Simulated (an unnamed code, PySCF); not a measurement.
System: C$_{4}$H$_{5}$, charge 0, multiplicity 2. It need not be the lowest isomer of its formula. SMILES: C=[C]C=C
Coordinates optimised at B3LYP-D3(BJ)/def2-TZVP (unnamed code):
```xyz
9

C      0.8696     1.6652    -0.1227
C      0.1066     0.6301     0.0387
C     -0.6871    -0.4439     0.2069
C     -0.3428    -1.7568    -0.0904
H      1.5364     2.0155     0.6625
H      0.8806     2.2317    -1.0515
H     -1.6792    -0.2534     0.6105
H      0.6296    -2.0016    -0.4934
H     -1.0451    -2.5599     0.0769
```
Charge 0, spin multiplicity 2.
Markedly spin-contaminated UHF reference, which strains HF, MP2 and, less, CCSD(T): C=[C]C=C.

Wanted: enthalpy of formation at 298 K (from the atomisation energy, B3LYP-D3(BJ)/def2-TZVP harmonic zero-point and thermal terms from PySCF, and the atoms' enthalpies of formation in the G2/97 table; no spin-orbit terms, and no core term in the frozen-core levels), in kcal/mol. Cores are frozen in the correlated levels unless marked. Open shells are spin-unrestricted. Spin-orbit coupling is left out. No relativistic terms. The coupled-cluster limit lacks core correlation, which all-electron functionals hold. CBS(X,Y): correlation extrapolated as X^-3; Hartree-Fock from the larger set. [CCSD(T)-MP2]/basis is that difference in the basis named.

| level | program | enthalpy of formation at 298 K (kcal/mol) | minus last row |
|---|---|---|---|
| HF/cc-pVDZ | unnamed code | 311.9 | 231.9 |
| PBE-D3(BJ)/def2-TZVPD | unnamed code + dftd3 | 43.2 | -36.8 |
| revPBE-D3(BJ)/def2-TZVPD | unnamed code + dftd3 | 68.2 | -11.8 |
| r2SCAN/def2-TZVPD | unnamed code | 66.7 | -13.3 |
| B3LYP-D3(BJ)/def2-TZVPD | unnamed code + dftd3 | 68.9 | -11.1 |
| PBE0/6-31G* | unnamed code | 65.8 | -14.2 |
| PBE0/def2-SVP | unnamed code | 55.7 | -24.3 |
| PBE0-D3(BJ)/def2-TZVP | unnamed code + dftd3 | 61.8 | -18.2 |
| TPSSh-D4/def2-TZVPD | PySCF + dftd4 | 66.2 | -13.8 |
| HSE06/def2-TZVPD | unnamed code | 63.5 | -16.5 |
| RI-MP2/CBS(cc-pVTZ,cc-pVQZ) | unnamed code | 75.1 | -4.9 |
| SCS-MP2/STO-3G | unnamed code | 96.3 | 16.3 |
| CCSD/6-31G | unnamed code | 192.6 | 112.6 |
| CCSD/cc-pVDZ | unnamed code | 155.7 | 75.7 |
| RI-MP2/CBS(cc-pVTZ,cc-pVQZ)+[CCSD(T)-MP2]/cc-pVTZ | unnamed code | 80.0 | 0.0 |
